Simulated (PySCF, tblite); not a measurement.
# H₁₃N₄O−, an ion with solvent molecules: NMR shifts, interaction energy, spin-spin couplings and core binding energies, part 4 of 4

tblite 0.8.0 and PySCF 2.14.0. Atoms count from 0, parts from 1. The steps go on from the part before.

## (7) Spin-spin couplings: B3LYP/aug-pcJ-1

Job settings and geometry (Å):

```
{"job": {"kind": "j", "xc": "B3LYP", "basis": "aug-pcJ-1"}, "charge": -1, "multiplicity": 1, "parts": [{"atoms": "0-1", "charge": -1, "multiplicity": 1}, {"atoms": "2-5", "charge": 0, "multiplicity": 1}, {"atoms": "6-9", "charge": 0, "multiplicity": 1}, {"atoms": "10-13", "charge": 0, "multiplicity": 1}, {"atoms": "14-17", "charge": 0, "multiplicity": 1}]}
O     -1.083430    -0.148000    -1.288485
H     -1.933715     0.227729    -1.049359
N     -0.043728    -2.232739     0.410847
H     -0.529008    -1.520055    -0.175864
H      0.576425    -1.684689     1.004502
H      0.569243    -2.731744    -0.230516
N     -0.974364    -2.360636    -3.090622
H     -1.112083    -1.536792    -2.460958
H     -1.053887    -3.175898    -2.486436
H      0.004353    -2.323084    -3.367276
N      0.174272     0.950908    -3.616885
H     -0.337493     0.635927    -2.761372
H     -0.051943     0.256952    -4.326989
H      1.160469     0.814659    -3.406078
N      1.306385     0.855789    -0.094579
H      1.491177     1.750726    -0.542250
H      1.984456     0.209056    -0.492240
H      0.380547     0.541224    -0.467369
```

Method: B3LYP/aug-pcJ-1 indirect spin-spin coupling, non-relativistic, gas phase.

What it wrote:

```text
coarse grid: 13400 points
cycle   1  E = -301.8244465858  dE = -3.650e-01  |g| = 1.221e+00  |ddm| = 3.548e+00
cycle   2  E = -296.4714696470  dE =  5.353e+00  |g| = 3.261e+00  |ddm| = 6.798e+01
cycle   3  E = -301.8772286256  dE = -5.406e+00  |g| = 1.077e+00  |ddm| = 6.795e+01
cycle   4  E = -302.0841748904  dE = -2.069e-01  |g| = 4.424e-01  |ddm| = 8.798e-01
cycle   5  E = -302.1349977962  dE = -5.082e-02  |g| = 1.887e-01  |ddm| = 8.251e-01
cycle   6  E = -302.1413522571  dE = -6.354e-03  |g| = 3.768e-02  |ddm| = 2.724e-01
cycle   7  E = -302.1416234178  dE = -2.712e-04  |g| = 6.914e-03  |ddm| = 7.897e-02
cycle   8  E = -302.1416313516  dE = -7.934e-06  |g| = 2.940e-03  |ddm| = 1.134e-02
final grid: 125016 points
cycle   9  E = -302.1741369842  dE = -1.388e-04  |g| = 8.722e-03  |ddm| = 2.001e-01
cycle  10  E = -302.1741123199  dE =  2.466e-05  |g| = 1.424e-02  |ddm| = 2.156e-02
cycle  11  E = -302.1741513857  dE = -3.907e-05  |g| = 1.694e-03  |ddm| = 1.207e-02
cycle  12  E = -302.1741517598  dE = -3.741e-07  |g| = 9.687e-04  |ddm| = 2.595e-03
cycle  13  E = -302.1741519269  dE = -1.671e-07  |g| = 1.050e-04  |ddm| = 1.008e-03
cycle  14  E = -302.1741519294  dE = -2.478e-09  |g| = 2.069e-05  |ddm| = 2.274e-04
cycle  15  E = -302.1741519294  dE = -5.576e-11  |g| = 1.441e-05  |ddm| = 4.022e-05
converged SCF energy = -302.1741519294

Indirect spin-spin couplings (Hz)
  i      j    bonds     total        FC       PSO       DSO        SD
  0 O    1 H    1    -70.600   -49.281   -18.212    -0.243    -2.864
  0 O    2 N   99      2.572     2.848    -0.344     0.004     0.064
  0 O    3 H   99      6.919     6.729     0.915    -0.488    -0.237
  0 O    4 H   99      0.666     0.642     0.020     0.025    -0.021
  0 O    5 H   99      0.749     0.655     0.062     0.024     0.008
  0 O    6 N   99      3.243     3.540    -0.356     0.004     0.055
  0 O    7 H   99      7.689     7.471     0.932    -0.501    -0.213
  0 O    8 H   99      0.632     0.631     0.007     0.042    -0.048
  0 O    9 H   99      0.858     0.752     0.070     0.017     0.019
  0 O   10 N   99      2.952     3.242    -0.360     0.004     0.066
  0 O   11 H   99      7.295     7.079     0.953    -0.492    -0.246
  0 O   12 H   99      0.662     0.644     0.015     0.033    -0.030
  0 O   13 H   99      0.787     0.692     0.062     0.026     0.007
  0 O   14 N   99      3.366     3.680    -0.366     0.004     0.048
  0 O   15 H   99      0.558     0.574     0.003     0.052    -0.071
  0 O   16 H   99      0.879     0.760     0.080     0.014     0.024
  0 O   17 H   99      7.682     7.487     0.920    -0.504    -0.220
  1 H    6 N   99      0.389     0.366    -0.035     0.110    -0.052
  1 H    7 H   99     -0.233    -0.164     0.526    -0.595         -
  1 H   10 N   99      0.503     0.487    -0.031     0.100    -0.053
  1 H   14 N   99      0.344     0.312    -0.031     0.112    -0.050
  1 H   17 H   99     -0.221    -0.165     0.577    -0.632         -
  2 N    3 H    1    -64.766   -62.983    -1.614    -0.169         -
  2 N    6 N   99     -0.214    -0.190    -0.019    -0.000    -0.005
  2 N   14 N   99     -0.370    -0.344    -0.024     0.001    -0.003
  3 H    4 H    2    -13.643   -13.938     3.857    -3.563         -
  3 H    5 H    2    -12.569   -12.917     4.044    -3.696         -
  4 H    6 N   99      0.158     0.142    -0.085     0.093     0.007
  6 N    7 H    1    -65.610   -63.808    -1.497    -0.172    -0.132
  6 N    8 H    1    -58.452   -54.332    -3.623    -0.138    -0.359
  6 N    9 H    1    -58.245   -54.013    -3.709    -0.146    -0.377
  6 N   10 N   99     -0.276    -0.257    -0.016     0.000    -0.004
  7 H    8 H    2    -12.538   -12.843     4.028    -3.724         -
  7 H    9 H    2    -12.577   -12.899     3.968    -3.646         -
  8 H   10 N   99      0.183     0.172    -0.102     0.108     0.006
 10 N   11 H    1    -65.518   -63.689    -1.528    -0.168    -0.133
 10 N   12 H    1    -58.597   -54.547    -3.565    -0.138    -0.347
 10 N   13 H    1    -58.439   -54.184    -3.731    -0.143    -0.381
 10 N   14 N   99     -0.164    -0.142    -0.016    -0.000    -0.006
 11 H   12 H    2    -12.909   -13.207     3.967    -3.669         -
 11 H   13 H    2    -12.395   -12.721     4.044    -3.718         -
 14 N   15 H    1    -58.305   -54.146    -3.656    -0.137    -0.366
 14 N   16 H    1    -58.249   -54.035    -3.690    -0.148    -0.376
 14 N   17 H    1    -65.756   -63.973    -1.475    -0.175    -0.134
 15 H   17 H    2    -12.245   -12.553     4.086    -3.779         -
 16 H   17 H    2    -12.704   -13.023     3.924    -3.604         -

== part 1 alone, relaxed ==
coarse grid: 1712 points
cycle   1  E = -75.5560732314  dE =  4.869e-02  |g| = 1.057e+00  |ddm| = 8.511e-01
cycle   2  E = -71.9802611881  dE =  3.576e+00  |g| = 3.047e+00  |ddm| = 1.151e+01
cycle   3  E = -75.7601397533  dE = -3.780e+00  |g| = 3.474e-01  |ddm| = 1.150e+01
cycle   4  E = -75.7950887084  dE = -3.495e-02  |g| = 5.127e-02  |ddm| = 3.314e-01
cycle   5  E = -75.7955554277  dE = -4.667e-04  |g| = 1.710e-02  |ddm| = 4.051e-02
cycle   6  E = -75.7956088355  dE = -5.341e-05  |g| = 6.361e-03  |ddm| = 1.109e-02
cycle   7  E = -75.7956154989  dE = -6.663e-06  |g| = 2.714e-03  |ddm| = 2.353e-03
final grid: 16584 points
cycle   8  E = -75.8122271769  dE = -2.840e-05  |g| = 8.720e-03  |ddm| = 9.563e-03
cycle   9  E = -75.8121570223  dE =  7.015e-05  |g| = 2.106e-02  |ddm| = 1.489e-02
cycle  10  E = -75.8122401155  dE = -8.309e-05  |g| = 6.681e-04  |ddm| = 1.127e-02
cycle  11  E = -75.8122402052  dE = -8.968e-08  |g| = 4.030e-05  |ddm| = 3.924e-04
cycle  12  E = -75.8122402056  dE = -3.763e-10  |g| = 6.755e-06  |ddm| = 3.489e-05
converged SCF energy = -75.8122402056

Indirect spin-spin couplings (Hz)
  i      j    bonds     total        FC       PSO       DSO        SD
  0 O    1 H    1    -63.000   -36.606   -21.358    -0.072    -4.964

== part 2 alone, relaxed ==
coarse grid: 2928 points
cycle   1  E = -56.5318967601  dE = -9.270e-02  |g| = 3.982e-01  |ddm| = 1.292e+00
cycle   2  E = -56.4842157642  dE =  4.768e-02  |g| = 6.190e-01  |ddm| = 6.786e-01
cycle   3  E = -56.5671099868  dE = -8.289e-02  |g| = 1.738e-02  |ddm| = 3.803e-01
cycle   4  E = -56.5671664922  dE = -5.651e-05  |g| = 4.218e-03  |ddm| = 1.313e-02
cycle   5  E = -56.5671696638  dE = -3.172e-06  |g| = 3.355e-04  |ddm| = 2.374e-03
final grid: 27112 points
cycle   6  E = -56.5714204718  dE = -1.198e-05  |g| = 4.341e-03  |ddm| = 7.756e-03
cycle   7  E = -56.5714154040  dE =  5.068e-06  |g| = 6.695e-03  |ddm| = 6.586e-03
cycle   8  E = -56.5714243577  dE = -8.954e-06  |g| = 8.154e-05  |ddm| = 3.805e-03
cycle   9  E = -56.5714243589  dE = -1.150e-09  |g| = 1.751e-05  |ddm| = 5.758e-05
cycle  10  E = -56.5714243589  dE = -5.970e-11  |g| = 2.546e-06  |ddm| = 1.230e-05
converged SCF energy = -56.5714243589

Indirect spin-spin couplings (Hz)
  i      j    bonds     total        FC       PSO       DSO        SD
  0 N    1 H    1    -64.125   -60.631    -3.109    -0.069    -0.316
  1 H    2 H    2    -10.127   -11.274     5.850    -5.243     0.539
  1 H    3 H    2    -10.127   -11.273     5.851    -5.243     0.539

== part 3 alone, relaxed ==
coarse grid: 2928 points
cycle   1  E = -56.5318967601  dE = -9.270e-02  |g| = 3.982e-01  |ddm| = 1.292e+00
cycle   2  E = -56.4842157642  dE =  4.768e-02  |g| = 6.190e-01  |ddm| = 6.786e-01
cycle   3  E = -56.5671099868  dE = -8.289e-02  |g| = 1.738e-02  |ddm| = 3.803e-01
cycle   4  E = -56.5671664922  dE = -5.651e-05  |g| = 4.218e-03  |ddm| = 1.313e-02
cycle   5  E = -56.5671696638  dE = -3.172e-06  |g| = 3.355e-04  |ddm| = 2.374e-03
final grid: 27112 points
cycle   6  E = -56.5714204718  dE = -1.198e-05  |g| = 4.341e-03  |ddm| = 7.756e-03
cycle   7  E = -56.5714154040  dE =  5.068e-06  |g| = 6.695e-03  |ddm| = 6.586e-03
cycle   8  E = -56.5714243577  dE = -8.954e-06  |g| = 8.154e-05  |ddm| = 3.805e-03
cycle   9  E = -56.5714243589  dE = -1.150e-09  |g| = 1.751e-05  |ddm| = 5.758e-05
cycle  10  E = -56.5714243589  dE = -5.970e-11  |g| = 2.546e-06  |ddm| = 1.230e-05
converged SCF energy = -56.5714243589

Indirect spin-spin couplings (Hz)
  i      j    bonds     total        FC       PSO       DSO        SD
  0 N    1 H    1    -64.125   -60.632    -3.109    -0.069    -0.316
  0 N    2 H    1    -64.116   -60.622    -3.109    -0.069    -0.316
  0 N    3 H    1    -64.118   -60.624    -3.109    -0.069    -0.316
  1 H    2 H    2    -10.123   -11.270     5.850    -5.243     0.539
  1 H    3 H    2    -10.122   -11.269     5.850    -5.243     0.539

== part 5 alone, relaxed ==
coarse grid: 2928 points
cycle   1  E = -56.5318967601  dE = -9.270e-02  |g| = 3.982e-01  |ddm| = 1.292e+00
cycle   2  E = -56.4842157642  dE =  4.768e-02  |g| = 6.190e-01  |ddm| = 6.786e-01
cycle   3  E = -56.5671099868  dE = -8.289e-02  |g| = 1.738e-02  |ddm| = 3.803e-01
cycle   4  E = -56.5671664922  dE = -5.651e-05  |g| = 4.218e-03  |ddm| = 1.313e-02
cycle   5  E = -56.5671696638  dE = -3.172e-06  |g| = 3.355e-04  |ddm| = 2.374e-03
final grid: 27112 points
cycle   6  E = -56.5714204718  dE = -1.198e-05  |g| = 4.341e-03  |ddm| = 7.756e-03
cycle   7  E = -56.5714154040  dE =  5.068e-06  |g| = 6.695e-03  |ddm| = 6.586e-03
cycle   8  E = -56.5714243577  dE = -8.954e-06  |g| = 8.154e-05  |ddm| = 3.805e-03
cycle   9  E = -56.5714243589  dE = -1.150e-09  |g| = 1.751e-05  |ddm| = 5.758e-05
cycle  10  E = -56.5714243589  dE = -5.970e-11  |g| = 2.546e-06  |ddm| = 1.230e-05
converged SCF energy = -56.5714243589

Indirect spin-spin couplings (Hz)
  i      j    bonds     total        FC       PSO       DSO        SD
  0 N    1 H    1    -64.117   -60.623    -3.109    -0.069    -0.316
  0 N    2 H    1    -64.116   -60.622    -3.109    -0.069    -0.316
  0 N    3 H    1    -64.126   -60.632    -3.109    -0.069    -0.316
  1 H    3 H    2    -10.122   -11.269     5.850    -5.243     0.539
  2 H    3 H    2    -10.123   -11.269     5.850    -5.243     0.539
```

It took 61 s on 1 thread of Intel Xeon 6975P-C, shared host; peak memory 1.6 GiB.

A choice of the couplings up to four bonds, sorted by the number of bonds; isotopes 1H, 15N, 17O:

```
   pair  bonds  J (Hz)  Fermi contact (Hz)
  O0–H1      1   -70.6               -49.3
N14–H17      1   -65.8               -64.0
  N6–H7      1   -65.6               -63.8
N10–H11      1   -65.5               -63.7
  N2–H3      1   -64.8               -63.0
N10–H12      1   -58.6               -54.5
  N6–H8      1   -58.5               -54.3
N10–H13      1   -58.4               -54.2
N14–H15      1   -58.3               -54.1
  H3–H4      2   -13.6               -13.9
H11–H12      2   -12.9               -13.2
H16–H17      2   -12.7               -13.0
  H7–H9      2   -12.6               -12.9
  H3–H5      2   -12.6               -12.9
  H7–H8      2   -12.5               -12.8
H11–H13      2   -12.4               -12.7
H15–H17      2   -12.2               -12.6
```

The spin-dipole term was solved for some atoms only; pairs without it lack that part.

Quadrupole couplings from the field gradients of the same density:

```
atom  isotope  eQq/h (MHz)     η
  O0      17O       -9.051  0.02
  N6      14N       -4.011  0.36
 N14      14N       -4.003  0.37
 N10      14N       -3.994  0.36
  N2      14N       -3.974  0.34
```

Against the parts alone, each relaxed by itself:

```
   pair  alone (Hz)  in the cluster  change (Hz)
  O0–H1       -63.0           -70.6         -7.6
  N6–H9       -64.1           -58.2         +5.9
N14–H16       -64.1           -58.2         +5.9
N14–H15       -64.1           -58.3         +5.8
N10–H13       -64.1           -58.4         +5.7
  N6–H8       -64.1           -58.5         +5.7
```

## (8) Core holes by ΔSCF: SCAN, X2C

Settings changed since step 7:

```diff
@@ -1,2 +1,2 @@
-{"job": {"kind": "j", "xc": "B3LYP", "basis": "aug-pcJ-1"}, "charge": -1, "multiplicity": 1, "parts": [{"atoms": "0-1", "charge": -1, "multiplicity": 1}, {"atoms": "2-5", "charge": 0, "multiplicity": 1}, {"atoms": "6-9", "charge": 0, "multiplicity": 1}, {"atoms": "10-13", "charge": 0, "multiplicity": 1}, {"atoms": "14-17", "charge": 0, "multiplicity": 1}]}
+{"job": {"kind": "xps", "holes": 3, "basis": "aug-pcX-2", "basis_other": "aug-pcseg-1"}, "charge": -1, "multiplicity": 1, "parts": [{"atoms": "0-1", "charge": -1, "multiplicity": 1}, {"atoms": "2-5", "charge": 0, "multiplicity": 1}, {"atoms": "6-9", "charge": 0, "multiplicity": 1}, {"atoms": "10-13", "charge": 0, "multiplicity": 1}, {"atoms": "14-17", "charge": 0, "multiplicity": 1}]}
 O     -1.083430    -0.148000    -1.288485
```

Method: delta-SCF UKS SCAN, aug-pcX-2 on the ionised atom, aug-pcseg-1 elsewhere, spin-free X2C.

What it wrote:

```text
ground state, core basis on atom 0 (O), 270 functions
  cycle   1  E = -301.77658868  |g| = 1.31e+00
  cycle   2  E = -296.08161045  |g| = 3.40e+00
  cycle   3  E = -301.82597672  |g| = 1.14e+00
  cycle   4  E = -302.07931493  |g| = 4.39e-01
  cycle   5  E = -302.13257443  |g| = 1.81e-01
  cycle   6  E = -302.13814427  |g| = 5.58e-02
  cycle   7  E = -302.13871614  |g| = 1.11e-02
  cycle   8  E = -302.13873891  |g| = 3.35e-03
  cycle   9  E = -302.13874100  |g| = 1.65e-03
  cycle  10  E = -302.13874109  |g| = 3.23e-04
  E(ground) = -302.15321816 Eh
hole in O 1s of atom 0
  cycle   1  E = -281.79724544  |g| = 2.23e+00
  cycle   2  E = -281.45731478  |g| = 2.17e+00
  cycle   3  E = -282.60590997  |g| = 3.62e-01
  cycle   4  E = -282.62813578  |g| = 1.70e-01
  cycle   5  E = -282.64027793  |g| = 4.30e-02
  cycle   6  E = -282.64109348  |g| = 6.47e-03
  cycle   7  E = -282.64111038  |g| = 1.52e-03
  cycle   8  E = -282.64111147  |g| = 7.55e-04
  cycle   9  E = -282.64111182  |g| = 4.38e-04
  E(ion) = -282.65694097 Eh   <S^2> = 0.7633   hole on atom = 1.000   binding energy = 530.521 eV
ground state, core basis on atom 6 (N), 270 functions
  cycle   1  E = -302.12206813  |g| = 9.19e-02
  cycle   2  E = -302.11945103  |g| = 1.29e-01
  cycle   3  E = -302.12235280  |g| = 4.17e-02
  cycle   4  E = -302.12269430  |g| = 7.30e-03
  cycle   5  E = -302.12270728  |g| = 9.75e-04
  cycle   6  E = -302.12270541  |g| = 1.59e-04
  E(ground) = -302.13907083 Eh
hole in N 1s of atom 6
  cycle   1  E = -286.72392170  |g| = 1.85e+00
  cycle   2  E = -280.89192656  |g| = 3.20e+00
  cycle   3  E = -286.85962889  |g| = 1.09e+00
  cycle   4  E = -287.29945062  |g| = 5.32e-01
  cycle   5  E = -287.39209886  |g| = 2.25e-01
  cycle   6  E = -287.40849689  |g| = 1.03e-01
  cycle   7  E = -287.41303550  |g| = 1.41e-02
  cycle   8  E = -287.41312243  |g| = 5.22e-03
  cycle   9  E = -287.41313333  |g| = 2.89e-03
  cycle  10  E = -287.41313695  |g| = 8.92e-04
  cycle  11  E = -287.41313704  |g| = 2.11e-04
  E(ion) = -287.42873496 Eh   <S^2> = 0.7648   hole on atom = 1.000   binding energy = 400.289 eV
ground state, core basis on atom 14 (N), 270 functions
  cycle   1  E = -302.12278148  |g| = 7.25e-02
  cycle   2  E = -302.12276423  |g| = 1.50e-02
  cycle   3  E = -302.12269954  |g| = 2.30e-02
  cycle   4  E = -302.12281329  |g| = 6.98e-04
  cycle   5  E = -302.12281488  |g| = 2.04e-04
  E(ground) = -302.13907214 Eh
hole in N 1s of atom 14
  cycle   1  E = -286.72278587  |g| = 1.85e+00
  cycle   2  E = -280.86839590  |g| = 3.21e+00
  cycle   3  E = -286.86049397  |g| = 1.08e+00
  cycle   4  E = -287.29875808  |g| = 5.31e-01
  cycle   5  E = -287.39110263  |g| = 2.25e-01
  cycle   6  E = -287.40744439  |g| = 1.04e-01
  cycle   7  E = -287.41201007  |g| = 1.39e-02
  cycle   8  E = -287.41209728  |g| = 4.60e-03
  cycle   9  E = -287.41210461  |g| = 2.70e-03
  cycle  10  E = -287.41210802  |g| = 9.64e-04
  cycle  11  E = -287.41210816  |g| = 2.23e-04
  E(ion) = -287.42729042 Eh   <S^2> = 0.7649   hole on atom = 1.000   binding energy = 400.328 eV

== part 1 alone, relaxed ==
ground state, core basis on atom 0 (O), 70 functions
  cycle   1  E = -75.58145407  |g| = 1.14e+00
  cycle   2  E = -70.66513674  |g| = 3.11e+00
  cycle   3  E = -75.79375656  |g| = 4.52e-01
  cycle   4  E = -75.85384147  |g| = 1.06e-01
  cycle   5  E = -75.85503271  |g| = 5.85e-02
  cycle   6  E = -75.85563159  |g| = 2.05e-02
  cycle   7  E = -75.85570655  |g| = 5.82e-03
  cycle   8  E = -75.85571338  |g| = 2.65e-04
  E(ground) = -75.85358831 Eh
hole in O 1s of atom 0
  cycle   1  E = -55.60471286  |g| = 2.23e+00
  cycle   2  E = -55.33631979  |g| = 2.16e+00
  cycle   3  E = -56.44064901  |g| = 2.66e-01
  cycle   4  E = -56.45338569  |g| = 3.89e-02
  cycle   5  E = -56.45379039  |g| = 8.76e-03
  cycle   6  E = -56.45381679  |g| = 2.49e-03
  cycle   7  E = -56.45382026  |g| = 8.19e-04
  cycle   8  E = -56.45382087  |g| = 2.49e-04
  E(ion) = -56.45372196 Eh   <S^2> = 0.7643   hole on atom = 1.000   binding energy = 527.897 eV

== part 3 alone, relaxed ==
ground state, core basis on atom 0 (N), 88 functions
  cycle   1  E = -56.53938846  |g| = 4.41e-01
  cycle   2  E = -56.46425247  |g| = 7.38e-01
  cycle   3  E = -56.58177293  |g| = 2.51e-02
  cycle   4  E = -56.58184589  |g| = 5.98e-03
  cycle   5  E = -56.58185000  |g| = 1.78e-03
  cycle   6  E = -56.58185114  |g| = 5.80e-05
  E(ground) = -56.58123931 Eh
hole in N 1s of atom 0
  cycle   1  E = -41.01586211  |g| = 1.84e+00
  cycle   2  E = -40.69140944  |g| = 1.86e+00
  cycle   3  E = -41.65845090  |g| = 2.82e-01
  cycle   4  E = -41.67902938  |g| = 1.82e-02
  cycle   5  E = -41.67913277  |g| = 7.62e-03
  cycle   6  E = -41.67915796  |g| = 1.64e-03
  cycle   7  E = -41.67916039  |g| = 5.41e-04
  cycle   8  E = -41.67916075  |g| = 1.08e-04
  E(ion) = -41.67808392 Eh   <S^2> = 0.7639   hole on atom = 1.000   binding energy = 405.536 eV
```

Wall time 49 s (1 thread of Intel Xeon 6975P-C, shared host); peak memory 1.2 GiB.

Binding energies by hole, beside the orbital energy of the ground state; the difference holds orbital relaxation and, for a density functional, its self-interaction error:

| hole | stands for | environment | ΔSCF (eV) | −ε (eV) | ⟨S²⟩ |
| --- | --- | --- | --- | --- | --- |
| O1s on O0 | O0 | oxygen bonded to H | 530.52 | 509.5 | 0.763 |
| N1s on N6 | N6 | nitrogen bonded to 3 H | 400.29 | 380.9 | 0.765 |
| N1s on N14 | N14 | nitrogen bonded to 3 H | 400.33 | 380.9 | 0.765 |

What binding changes (parts relaxed alone, same level, their own basis):

```csv
hole,alone (eV),in the cluster,change (eV)
O1s on O0,527.90,530.52,+2.62
N1s on N6,405.54,400.29,-5.25
N1s on N14,405.54,400.33,-5.21
```

## (9) Side by side

Energies in kcal/mol, with wall time:

```csv
run,counterpoise,BSSE,electrostatic,Pauli,orbital,dispersion,time
wB97M-D3(BJ)/def2-SVPD,-53.81,4.55,-84.29,80.02,-48.15,-5.94,78 s
PBE0-D3(BJ)/def2-SVPD,-55.99,4.41,-82.65,75.08,-48.90,-3.93,36 s
```

## (10) What came out

What follows sums up all 4 parts.

| quantity | value |
| --- | --- |
| binding energy (GFN2-xTB) | -60.93 kcal/mol (rough: tight binding is poor for bare ions) |
| point group | C1 |
| rotational constants (main isotopes) | 2.16, 1.97, 1.20 GHz |
| shieldings of H (PBE0/aug-pcSseg-1) | H17 23.6, H7 23.7, H11 23.7, H3 24.2, H4 31.9, H12 32.2, H16 32.3, H9 32.3 ppm and more |
| largest proton shift on binding | H17, +7.78 ppm |
| interaction energy, counterpoise (wB97M-D3(BJ)/def2-SVPD) | -53.81 kcal/mol |
| superposition error | 4.55 kcal/mol |
| binding energy (with deformation) | -51.86 kcal/mol |
| largest coupling of the table (B3LYP/aug-pcJ-1) | ¹J(O,H) O0–H1, -70.6 Hz |
| N1s binding energies, SCAN/aug-pcX-2 (standing for 2 of 4 atoms) | N14 400.33, N6 400.29 eV |
| O1s binding energies, SCAN/aug-pcX-2 | O0 530.52 eV |
| range of the interaction energy over the runs of this table | -55.99 to -53.81 kcal/mol |

In the structure that the search hands on, at its xTB geometry, the leading contact, judged by the atoms' radii, is H11···O0 (hydrogen bond, 1.68 Å). Further contacts there: H17···O0 (hydrogen bond, 1.68 Å), H7···O0 (hydrogen bond, 1.69 Å). A later relaxation moves these distances. On binding (GIAO PBE0/aug-pcSseg-1 NMR shielding, non-relativistic, gas phase), H17 moves most among the protons, 7.78 ppm downfield. The attractive terms split as electrostatic 61 %, orbital 35 %, dispersion 4 %, against 80.02 kcal/mol of Pauli repulsion. In the run at B3LYP/aug-pcJ-1, the largest coupling of the table is O0–H1, -70.6 Hz, of which the Fermi-contact term gives -49.3 Hz. The N1s levels computed lie within 0.04 eV of one another, too close to rank. Only 2 of the 4 N atoms are covered by sound results. Binding moves the N1s level of N6 by -5.25 eV. The interaction energy runs from -55.99 (PBE0-D3(BJ)/def2-SVPD) to -53.81 kcal/mol (wB97M-D3(BJ)/def2-SVPD).
